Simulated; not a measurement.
Input file:

```yaml
crystal:
  periodic: [false, false, false]
  atoms:
    - {symbol: S, position_ang: [-0.079707, -0.000845, -0.113707]}
    - {symbol: H, position_ang: [3.851015, 0.040948, 2.401957]}
    - {symbol: H, position_ang: [-0.668255, 0.986610, 0.607706]}
    - {symbol: H, position_ang: [-0.647074, -1.000678, 0.607626]}
basis:
  gaussian: {orbitals: aug-cc-pVDZ}
total_charge: 1
magnetization: {spin_polarized: false}
correlation: {method: ccsd, electrons: valence}
accuracy: high
```

```sh
$ dft run in.yaml --threads 1 --pin off --events-out ev --progress --plain --max-ram 2393MiB
```

(1) Roughly how long does this take on 1 thread of AMD EPYC, shared host, and how much host memory?

```
1024 factors; integrals over basis functions are off by at most 3.3e-9 eV
mean field evaluation 1: about -10847.3710 eV, gradient 2.4e1 eV
mean field evaluation 2: about -10847.3720 eV, gradient 2.4e1 eV
mean field evaluation 4: about -10848.9009 eV, gradient 1.0e1 eV
mean field evaluation 8: about -10849.8479 eV, gradient 2.9e0 eV
mean field evaluation 16: about -10849.8828 eV, gradient 2.0e-8 eV
mean field -10849.88283481 eV, -398.7258398646 hartree, gradient 2.0e-8 eV, S^2 0.000000; 0 other end points of the search recorded, 0 dependent functions left out; unrestricted orbitals would lower it
mean field evaluation 32: about -10852.5006 eV, gradient 4.3e0 eV
unrestricted determinant -10853.48132745 eV, -398.8580820299 hartree, S^2 1.0129
5 core orbitals not correlated: weight in the atoms' cores, before any rotation towards them, 1.000 or more for the frozen orbitals, at most 0.000 for the correlated occupied ones
reference -10849.88283481 eV, -398.7258398646 hartree; 4, 4 occupied and 45, 45 virtual orbitals, 1024 factors
second order -5.69606955 eV of doubles, -0.00000000 eV of singles
cycle   1  -5.02094937 eV  change   -8.8e-1 eV  update   1.7e-1
cycle   2  -5.51384940 eV  change   -4.9e-1 eV  update   1.3e-1
cycle   3  -5.66756962 eV  change   -1.5e-1 eV  update   1.4e-1
cycle   4  -5.89454837 eV  change   -2.3e-1 eV  update   1.3e-1
...
cycle  28  -7.06487039 eV  change    2.5e-8 eV  update   6.0e-8
cycle  29  -7.06487036 eV  change    3.2e-8 eV  update   2.9e-8
cycle  30  -7.06487032 eV  change    3.4e-8 eV  update   1.5e-8
cycle  31  -7.06487031 eV  change    1.3e-8 eV  update   5.6e-9
cycle  32  -7.06487031 eV  change  -8.5e-10 eV  update   2.6e-9
cycle  33  -7.06487031 eV  change   -1.0e-9 eV  update   1.4e-9
cycle  34  -7.06487031 eV  change  -7.2e-10 eV  update  6.3e-10
cycle  35  -7.06487031 eV  change   8.0e-11 eV  update  4.1e-10
cycle  36  -7.06487031 eV  change   4.2e-10 eV  update  2.5e-10
cycle  37  -7.06487031 eV  change  -1.7e-11 eV  update  1.3e-10
WARN: these amplitudes may be one of several solutions (largest doubles amplitude 1.31, level shift 5.72 eV)
Total energy: -10856.94770512 eV, -398.9854690599 hartree
```

The T1 diagnostic is 0.257, too large for the energy to be relied on.

Answers

(1) 7 s wall and 0.16 GiB.
